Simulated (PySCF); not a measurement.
Oxalyl fluoride, C2F2O2.
Bonds: O1–C2 (double), C2–F3, C2–C4, C4–O5 (double), C4–F6.

The same species was optimised twice, with GFN2-xTB and with PBE0-D3(BJ)/def2-SVP (PySCF), and the same property calculations (PySCF, gas phase) were run on both structures.

```json
{"coordinate": "C4–F6 (Å)", "GFN2-xTB": "1.341", "PBE0-D3(BJ)/def2-SVP": "1.316", "change": "-0.025"}
{"coordinate": "C2–F3 (Å)", "GFN2-xTB": "1.341", "PBE0-D3(BJ)/def2-SVP": "1.316", "change": "-0.025"}
{"coordinate": "C2–C4 (Å)", "GFN2-xTB": "1.533", "PBE0-D3(BJ)/def2-SVP": "1.530", "change": "-0.003"}
{"coordinate": "C4=O5 (Å)", "GFN2-xTB": "1.175", "PBE0-D3(BJ)/def2-SVP": "1.178", "change": "+0.003"}
{"coordinate": "O1=C2 (Å)", "GFN2-xTB": "1.175", "PBE0-D3(BJ)/def2-SVP": "1.178", "change": "+0.003"}
{"coordinate": "O1–C2–C4 (°)", "GFN2-xTB": "128.2", "PBE0-D3(BJ)/def2-SVP": "125.8", "change": "-2.4"}
{"coordinate": "C2–C4–O5 (°)", "GFN2-xTB": "128.2", "PBE0-D3(BJ)/def2-SVP": "125.9", "change": "-2.3"}
{"coordinate": "O1–C2–F3 (°)", "GFN2-xTB": "122.3", "PBE0-D3(BJ)/def2-SVP": "124.2", "change": "+1.9"}
{"coordinate": "O5–C4–F6 (°)", "GFN2-xTB": "122.2", "PBE0-D3(BJ)/def2-SVP": "124.1", "change": "+1.9"}
{"coordinate": "F3–C2–C4 (°)", "GFN2-xTB": "109.6", "PBE0-D3(BJ)/def2-SVP": "110.1", "change": "+0.5"}
{"coordinate": "C2–C4–F6 (°)", "GFN2-xTB": "109.6", "PBE0-D3(BJ)/def2-SVP": "110.0", "change": "+0.4"}
{"coordinate": "O1–C2–C4–O5 (°)", "GFN2-xTB": "180", "PBE0-D3(BJ)/def2-SVP": "-179", "change": "+1"}
```

Rotational constants: A = 5987, B = 3482, C = 2201 MHz (GFN2-xTB) against A = 5997, B = 3587, C = 2245 MHz (PBE0-D3(BJ)/def2-SVP). Point groups within 0.08 Å: C2h and C2h.

On the GFN2-xTB structure: HOMO (eV) -9.87 [PBE0/pcSseg-1]; LUMO (eV) -3.41 [PBE0/pcSseg-1]; GIAO shielding of O1/O5 (mean) (ppm) -141.6 [PBE0/pcSseg-1]; GIAO shielding of C2/C4 (mean) (ppm) 34.7 [PBE0/pcSseg-1]; GIAO shielding of F3/F6 (mean) (ppm) 132.8 [PBE0/pcSseg-1].

What do these properties become on the PBE0-D3(BJ)/def2-SVP structure?

| property | level | on GFN2-xTB | on PBE0-D3(BJ)/def2-SVP | change |
| --- | --- | --- | --- | --- |
| HOMO (eV) | PBE0/pcSseg-1 | -9.87 | -9.70 | +0.17 |
| LUMO (eV) | PBE0/pcSseg-1 | -3.41 | -3.25 | +0.16 |
| energy, GFN2-xTB geometry as zero (kcal/mol) | PBE0/pcSseg-1 | 0.0 | -0.5 | -0.5 |
| GIAO shielding of O1/O5 (mean) (ppm) | PBE0/pcSseg-1 | -141.6 | -137.2 | +4.4 |
| GIAO shielding of C2/C4 (mean) (ppm) | PBE0/pcSseg-1 | 34.7 | 33.9 | -0.8 |
| GIAO shielding of F3/F6 (mean) (ppm) | PBE0/pcSseg-1 | 132.8 | 148.4 | +15.6 |

The heavy atoms differ by 0.021 Å rms after alignment. Among bonds between heavy atoms C2–F3 and C4–F6 change most and about equally (-0.025 Å). Changes are differences of the printed values. Neither structure is proved a minimum here.

Shape of the structure used: `[O:1]=[C:2]([F:3])[C:4](=[O:5])[F:6]`: O1–C2–C4–O5 -179°.

Wall-clock times with 6 atoms in the input: PBE0/pcSseg-1 NMR shielding (2 runs), 6.2 to 6.5 s each; PBE0-D3(BJ)/def2-SVP geometry optimisation, 14 s. They ran on one thread of Arm Neoverse V1 (where recorded). Each time covers all that its run computed. Some hosts were shared with other jobs, which can slow a run.
